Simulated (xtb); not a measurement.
xtb input:

```bash
xtb mol.xyz --gfn 2 --sp --chrg 1 --uhf 0
```
mol.xyz:
```
1

Na     0.00000000     0.00000000     0.00000000
```

Problem. Predict the final energy.

Solution. 0.19549 Eh (GFN2-xTB).
